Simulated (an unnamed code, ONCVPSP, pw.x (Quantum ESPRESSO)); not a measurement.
**What a changed setting does to a pw.x run (fcc Ra)**

Potential: optimised norm-conserving Vanderbilt (ONCV), ONCVPSP 4.0.1.1 (patched build), PBEsol; core [Xe] 4f14 5d10, reference 6s2 6p6 7s1 7p1; waves: 6s+7s: rc 2.40 bohr, ncon 4, nbas 9, qcut 3.8 1/bohr, 2 projectors; 6p+7p: rc 3.20 bohr, ncon 4, nbas 7, qcut 3.4 1/bohr, 2 projectors; d scattering state at 0.04 Ha: rc 3.15 bohr, ncon 3, nbas 5, qcut 3.3 1/bohr, 1 projector; local part: polynomial inside 2.30 bohr (lpopt 5, dvloc0 0 Ha); core correction: Teter function fitted to the true core (icmod 2), fcfact 0.2. In the d channel the program set the typed energies aside and used 0.050 Ha.

The reference run (k-mesh 9³, cutoffs 60/240 Ry, Fermi–Dirac 0.01 Ry, mixing_beta 0.4, conv_thr 1e-9, no spin) gives -0.34 GPa at 68.232 Å³/atom, where all-electron LAPW gives -0.33 GPa. This run, with its own iteration cap, changes startingwfc to random.

```
&control
  calculation='scf', prefix='x', pseudo_dir='./', outdir='./tmp', tstress=.true., disk_io='none'
/
&system
  ibrav=0, nat=1, ntyp=1, ecutwfc=60, ecutrho=240, nbnd=12,
  occupations='smearing', smearing='fd', degauss=0.01
/
&electrons
  conv_thr=1e-09, mixing_beta=0.4, electron_maxstep=60, startingwfc='random'
/
ATOMIC_SPECIES
Ra 1.0 Ra.UPF
CELL_PARAMETERS angstrom
  0.00000000 3.24329188 3.24329188
  3.24329188 0.00000000 3.24329188
  3.24329188 3.24329188 0.00000000
ATOMIC_POSITIONS crystal
Ra 0.0000 0.0000 0.0000
K_POINTS automatic
9 9 9 0 0 0
```

```bash
pw.x < Ra.scf.in > Ra.scf.out
```

**Question.** How does the run end?

**Answer.** It converges in 6 iterations; the free energy moves by +0.0 meV/atom and the pressure by +0.00 GPa. The result is that of the reference run.

```
Message from routine setup:
     using ibrav=0 with symmetry is DISCOURAGED, use correct ibrav instead
     lattice parameter (alat)  =       8.6676  a.u.
     unit-cell volume          =     460.4524 (a.u.)^3
     number of electrons       =        10.00
     number of Kohn-Sham states=           12
     kinetic-energy cutoff     =      60.0000  Ry
     charge density cutoff     =     240.0000  Ry
     scf convergence threshold =      1.0E-09
     Exchange-correlation= PBESOL
     number of k points=    35  Fermi-Dirac smearing, width (Ry)=  0.0100
     iteration #  1     ecut=    60.00 Ry     beta= 0.40
     total energy              =     -56.70277694 Ry
     estimated scf accuracy    <       0.01146911 Ry
     iteration #  2     ecut=    60.00 Ry     beta= 0.40
     total energy              =     -56.70290907 Ry
     estimated scf accuracy    <       0.00135257 Ry
     iteration #  3     ecut=    60.00 Ry     beta= 0.40
     total energy              =     -56.70318558 Ry
     estimated scf accuracy    <       0.00001514 Ry
     iteration #  4     ecut=    60.00 Ry     beta= 0.40
     total energy              =     -56.70318695 Ry
     estimated scf accuracy    <       0.00000009 Ry
     iteration #  5     ecut=    60.00 Ry     beta= 0.40
     total energy              =     -56.70318698 Ry
     estimated scf accuracy    <       0.00000002 Ry
     iteration #  6     ecut=    60.00 Ry     beta= 0.40
     the Fermi energy is     5.9934 ev
!    total energy              =     -56.70318699 Ry
     estimated scf accuracy    <          3.1E-10 Ry
     smearing contrib. (-TS)   =      -0.00586745 Ry
     The total energy is F=E-TS. E is the sum of the following terms:
     one-electron contribution =     -11.18378291 Ry
     hartree contribution      =       7.76522379 Ry
     xc contribution           =     -15.87533490 Ry
     ewald contribution        =     -37.40342552 Ry
     convergence has been achieved in   6 iterations
          total   stress  (Ry/bohr**3)                   (kbar)     P=       -3.36
     Message from routine punch:
     Nothing written, as per user request (disk_io='none')
```

The run took about 46 s on one core of a shared host (Neoverse-N1, 64 threads, 124 GiB, load 56).

The version of Quantum ESPRESSO was 7.5.
